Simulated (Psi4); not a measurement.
# H2O3 (trioxidane) at HF/cc-pVDZ-DK (sfX2C, sweep point 1)

What is the energy change on altering one bond length of H2O3 (trioxidane) at HF/cc-pVDZ-DK (sfX2C, sweep point 1)? 

Program for the calculation: Psi4 1.11.

## (1) The structure to begin with

The species is H2O3 (5 atoms), meant as a singlet with charge 0. SMILES: `OOO`. The shape is that of a PBE0-D4/def2-TZVP optimisation. This is a higher conformer, about 11 kJ/mol above the lowest found by a separate search.

Bond lengths: O1–O2 1.403 Å, O2–O3 1.403 Å, O1–H4 0.968 Å, O3–H5 0.968 Å. Angles: O1–O2–O3 108.0°, O2–O1–H4 102.8°, O2–O3–H5 102.8°.

## (2) A single-point energy at HF/cc-pVDZ-DK (sfX2C, sweep point 1)

The input, h2o3.py:

```python
import psi4

psi4.set_memory(1600000000)
psi4.set_num_threads(1)
psi4.core.set_output_file('output.dat', False)

mol = psi4.geometry("""
0 1
O     -0.968320    -0.699970    -0.146130
O     -0.133650    -0.043580     0.770240
O      1.173090    -0.066850     0.261080
H     -1.310410     0.028200    -0.685190
H      1.239280     0.782200    -0.199990
units angstrom
symmetry c1
""")

psi4.set_options(dict(reference='rhf', puream=True, scf_type='pk', relativistic='x2c'))

result, w = psi4.energy("scf/cc-pVDZ-DK", return_wfn=True)
print(f'total energy {result:.8f} hartree = {result * 27.211386:.5f} eV')
```

On the command line:

```bash
$ python h2o3.py
```

output.dat, shortened:

```text
[...]
  Running in c1 symmetry.
[...]
  Nuclear repulsion =   79.855181660351974
[...]
  Multiplicity = 1
[...]
  Nalpha       = 13
  Nbeta        = 13
[...]
    Number of basis functions: 52
[...]
    WARNING: The X2C and Dirac Hamiltonians have substatially different eigenvalues!
             This is probably caused by the recontraction of the basis set.
[...]
   @RHF iter   1:  -225.63038443824723   -9.12492e-01   8.13902e-03 ADIIS/DIIS
[...]
   @RHF iter   9:  -225.70961551810686   -3.93451e-08   7.59768e-07 DIIS
[...]
    Orbital Energies [Eh]
    ---------------------
    Doubly Occupied:
       1A    -20.708691     2A    -20.656558     3A    -20.656525
       4A     -1.567172     5A     -1.376396     6A     -1.139523
       7A     -0.761603     8A     -0.737427     9A     -0.679970
      10A     -0.628349    11A     -0.513946    12A     -0.510705
      13A     -0.490247
[...]
  @RHF Final Energy:  -225.70961551810686
   => Energetics <=
    Nuclear Repulsion Energy =             79.8551816603519740
    One-Electron Energy =                -470.2753634354927499
    Two-Electron Energy =                 164.7105662570339462
    Total Energy =                       -225.7096155181068582
[...]
 Multipole Moments:
 ------------------------------------------------------------------------------------
     Multipole            Electronic (a.u.)      Nuclear  (a.u.)        Total (a.u.)
 ------------------------------------------------------------------------------------
 L = 1.  Multiply by 2.5417464519 to convert [e a0] to [Debye]
 Dipole X            :         -0.0600997           -0.1066163           -0.1667160
 Dipole Y            :         -0.1146516            1.2147721            1.1001205
 Dipole Z            :          0.4939180           -1.3268717           -0.8329536
 Magnitude           :                                                    1.3899177
[...]
```

On the terminal:

```text
total energy -225.70961552 hartree = -6141.87147 eV
```

It took 3.9 s on 1 thread of Intel Xeon at 2.70GHz, shared host; peak memory 0.22 GiB.

## (3) The distorted shape, same level

The input, job.py:

```python
import psi4

psi4.set_memory('1600 MB')
psi4.set_num_threads(1)
psi4.set_output_file('psi4.out', False)

molecule = psi4.geometry("""
0 1
O     -0.797287    -1.064029     0.123381
O      0.037383    -0.407639     1.039751
O      1.344123    -0.430909     0.530591
H     -1.310410     0.028200    -0.685190
H      1.410313     0.418141     0.069521
units angstrom
symmetry c1
""")

psi4.set_options(dict(basis='cc-pVDZ-DK', puream=True, scf_type='pk', relativistic='x2c'))

result = psi4.energy("hf")
print(f'hf energy: {result:.10f} Eh')
```

On the command line:

```bash
$ python job.py
```

psi4.out, shortened:

```text
[...]
  Running in c1 symmetry.
[...]
  Nuclear repulsion =   77.864885032869154
[...]
  Multiplicity = 1
[...]
  Nalpha       = 13
  Nbeta        = 13
[...]
    Number of basis functions: 52
[...]
    WARNING: The X2C and Dirac Hamiltonians have substatially different eigenvalues!
             This is probably caused by the recontraction of the basis set.
[...]
   @RHF iter   1:  -225.51016827890558   -1.09813e+00   8.13240e-03 ADIIS/DIIS
[...]
   @RHF iter  10:  -225.60699989114320   -1.85518e-08   5.91990e-07 DIIS
[...]
    Orbital Energies [Eh]
    ---------------------
    Doubly Occupied:
       1A    -20.709298     2A    -20.690764     3A    -20.655197
       4A     -1.557204     5A     -1.347682     6A     -1.107219
       7A     -0.750769     8A     -0.685757     9A     -0.676155
      10A     -0.593076    11A     -0.511075    12A     -0.503357
      13A     -0.458426
[...]
  @RHF Final Energy:  -225.60699989114320
   => Energetics <=
    Nuclear Repulsion Energy =             77.8648850328691537
    One-Electron Energy =                -466.4518303417025322
    Two-Electron Energy =                 162.9799454176901747
    Total Energy =                       -225.6069998911432037
[...]
 Multipole Moments:
 ------------------------------------------------------------------------------------
     Multipole            Electronic (a.u.)      Nuclear  (a.u.)        Total (a.u.)
 ------------------------------------------------------------------------------------
 L = 1.  Multiply by 2.5417464519 to convert [e a0] to [Debye]
 Dipole X            :          0.0824612           -0.2604412           -0.1779800
 Dipole Y            :         -0.3712107            1.5422020            1.1709913
 Dipole Z            :          0.7151584           -1.5692664           -0.8541080
 Magnitude           :                                                    1.4602732
[...]
```

Standard output:

```text
hf energy: -225.6069998911 Eh
```

Run time: 4.2 s. Hardware: 1 thread of Intel Xeon at 2.70GHz, shared host; peak memory 0.22 GiB.

## (4) What came out

Level: HF/cc-pVDZ-DK (sfX2C, sweep point 1).

| quantity | value |
| --- | --- |
| first shape: total energy | -225.70962 Eh |
| first shape: dipole moment | 3.53 D |
| first shape: HOMO energy | -13.34 eV |
| first shape: LUMO energy | 4.34 eV |
| first shape: HOMO–LUMO gap | 17.68 eV |
| distorted shape: total energy | -225.60700 Eh |
| distorted shape: dipole moment | 3.71 D |
| distorted shape: HOMO energy | -12.47 eV |
| distorted shape: LUMO energy | 1.60 eV |
| distorted shape: HOMO–LUMO gap | 14.07 eV |
| energy change with the O1–H4 bond stretched from 0.968 to 1.453 Å | 2.792 eV |

With the O1–H4 bond stretched from 0.968 to 1.453 Å the energy rises by 2.79 eV (269 kJ/mol). The first shape isn't relaxed at this level, so the change isn't measured from a minimum.
